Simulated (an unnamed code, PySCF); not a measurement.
# Rock-salt MgS: band gap by level of theory

No measured value is used here.

```json
[
 {"level (code)": "LDA (unnamed code)", "value (eV)": "2.56 (indirect)", "cell (Å³/atom)": "17.61"},
 {"level (code)": "PBE (unnamed code)", "value (eV)": "2.79 (indirect)", "cell (Å³/atom)": "17.61"},
 {"level (code)": "rVV10 (unnamed code)", "value (eV)": "2.70", "cell (Å³/atom)": "17.97"},
 {"level (code)": "r²SCAN (unnamed code)", "value (eV)": "3.46 (indirect)", "cell (Å³/atom)": "17.61"},
 {"level (code)": "dielectric-dependent PBE hybrid (unnamed code)", "value (eV)": "4.06 (indirect)", "cell (Å³/atom)": "17.61"},
 {"level (code)": "HSE06 (unnamed code)", "value (eV)": "3.80 (indirect)", "cell (Å³/atom)": "17.61"},
 {"level (code)": "Hartree–Fock (unnamed code)", "value (eV)": "10.33 (indirect)", "cell (Å³/atom)": "17.61"},
 {"level (code)": "G0W0@PBE0 (PySCF)", "value (eV)": "5.06 ± 0.08", "cell (Å³/atom)": "17.61"}
]
```

Computed values are for a static lattice.  The dielectric-dependent PBE hybrid took an exact-exchange fraction of 0.185 (1/ε∞ as computed). A ± on a computed value is a rough bar: the spread of its extrapolation, a floor set from checks against published values, or a statistical error. rVV10: the gap is read on the k mesh or supercell of the run alone and can be too large. Values are at the measured cell; rVV10 at the level's own relaxed cell. Cutoffs and k meshes differ between the levels. The unnamed code's density-functional and Hartree–Fock values are scalar-relativistic unless marked +SOC, with PAW data made under PBE.

The unnamed code is an electronic-structure program.
